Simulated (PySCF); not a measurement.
Spectrum to structure. Theory: PySCF 2.14.0, density-fitted response routines, TDDFT CAM-B3LYP/def2-SVPD, vertical, gas phase, core orbitals frozen in the response. Geometries: PBE0-D3(BJ)/def2-SVP, one conformer each.

```tsv
state	E (eV)	f	main configurations (H = HOMO, L = LUMO)
S1	7.39	0.020	H→L+1 (90%)
S2	7.53	0.410	H→L (97%)
S3	7.72	0.0012	H→L+2 (80%)
S4	8.29	0.026	H→L+3 (86%)
S5	8.82	0.0010	H-1→L (90%)
S6	8.94	0.0001	H→L+5 (58%), H→L+6 (24%)
S7	9.47	0.015	H→L+6 (67%), H→L+5 (26%)
S8	9.51	0.0021	H→L+4 (95%)
S9	9.78	0.029	H-1→L+1 (68%), H-1→L+2 (12%)
S10	9.80	0.017	H-2→L+1 (64%), H-2→L+2 (18%), H-2→L+3 (9%)
```

Orbital energies (eV): HOMO-3 -13.17, HOMO-2 -12.00, HOMO-1 -11.78, HOMO -9.11, LUMO 1.20, LUMO+1 1.36, LUMO+2 2.05.

Question: Which candidate is it? All have the formula C3H4F2.
A. `F/C=C(\F)C`
B. `FC1(F)CC1`
C. `C=C(F)CF`
D. `F[C@@H]1C[C@H]1F`

Answer: C. Its S1 lies at 7.39 eV; the nearest of the others has S1 at 7.84 eV. S1 is HOMO→LUMO+1 (90%). Löwdin shares by element: HOMO carbon 77%, fluorine 12% or more; LUMO carbon 61% or more, hydrogen 8% or more, fluorine 7% or more (atoms not listed hold the other 24%). At the same level the other candidates give, for their lowest levels:
- `F[C@@H]1C[C@H]1F`: 7.84 eV (f 0.003); 8.29 eV (f 0.000); 8.46 eV (f 0.018); 8.81 eV (f 0.004); 8.95 eV (f 0.019); T1 7.43 eV; HOMO -9.89, LUMO 1.58 eV
- `FC1(F)CC1`: 8.23 eV (f 0.020); 8.62 eV (f 0.000); 8.80 eV (f 0.002); 9.12 eV (f 0.006); 9.22 eV (f 0.015); T1 8.10 eV; HOMO -9.91, LUMO 1.42 eV
- `C/C(F)=C/F`: 6.45 eV (f 0.013); 7.33 eV (f 0.004); 7.51 eV (f 0.415); 7.94 eV (f 0.000); 8.77 eV (f 0.003); T1 4.35 eV; HOMO -8.63, LUMO 1.16 eV

Conformer computed: `[CH2:1]=[C:2]([F:3])[CH2:4][F:5]`: C1–C2–C4–F5 0°.
Triplets come from the Tamm–Dancoff approximation.

Time and hardware: 4 timed runs behind this (TDDFT CAM-B3LYP/def2-SVPD; inputs of 9 atoms) took 18 to 28 s of wall time each, on one thread (processor not recorded).
